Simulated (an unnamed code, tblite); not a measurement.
Elastic constant C11 (GPa) of solids drawn from the class of tetrahedrally bonded semiconductors and semimetals, at two levels: GFN2-xTB tight binding with its D4 term, in tblite, supercell at the zone centre, Fermi filling at 1000 K (free energies), no spin polarisation (tblite), and r²SCAN in the unnamed code (plane waves, PAW).

```json
[
 {"solid": "zinc-blende GaN (metastable phase)", "GFN2-xTB": "192", "r²SCAN": "284", "shift (%)": "+48"},
 {"solid": "zinc-blende BP", "GFN2-xTB": "325", "r²SCAN": "361", "shift (%)": "+11.1"},
 {"solid": "zinc-blende CdTe", "GFN2-xTB": "39.0", "r²SCAN": "51.5", "shift (%)": "+32"},
 {"solid": "2H-SiC", "GFN2-xTB": "392", "r²SCAN": "533", "shift (%)": "+36"},
 {"solid": "zinc-blende BAs", "GFN2-xTB": "222", "r²SCAN": "289", "shift (%)": "+30"},
 {"solid": "cubic BN", "GFN2-xTB": "700", "r²SCAN": "824", "shift (%)": "+17.7"},
 {"solid": "zinc-blende GaAs", "GFN2-xTB": "51.5", "r²SCAN": "117", "shift (%)": "+127"},
 {"solid": "zinc-blende CdSe", "GFN2-xTB": "28.1", "r²SCAN": "63.0", "shift (%)": "+124"},
 {"solid": "wurtzite BN (high-pressure phase)", "GFN2-xTB": "860", "r²SCAN": "977", "shift (%)": "+13.6"},
 {"solid": "zinc-blende CuI", "GFN2-xTB": "53.3", "r²SCAN": "55.9", "shift (%)": "+4.9"}
]
```

The shifts run from +4.9 % to +127 %, with a median of +31 %.

Over all 10 rows r²SCAN is the larger in 10.

The unnamed code's runs of these crystals have no spin polarisation.

Spin–orbit coupling is left out, also for the solids with elements from indium on (zinc-blende CdTe, zinc-blende CuI); its size isn't shown.

Each level is taken at its own relaxed cell, except GFN2-xTB for zinc-blende CuI, which was run at an unrelaxed starting cell, so that the shift of +4.9 % isn't like for like with the others. Caveats: the method was fitted mainly to molecules (GFN2-xTB: zinc-blende GaN, zinc-blende BP, zinc-blende CdTe, 2H-SiC, zinc-blende BAs, cubic BN and 4 more); the run uses a supercell at the zone centre in place of a k mesh (GFN2-xTB: zinc-blende GaN, zinc-blende BP, zinc-blende CdTe, 2H-SiC, zinc-blende BAs, cubic BN and 4 more). The unnamed code's density-functional and Hartree–Fock values are scalar-relativistic unless marked +SOC, with PAW data made under PBE.

The unnamed code is a quantum-chemistry and plane-wave program.
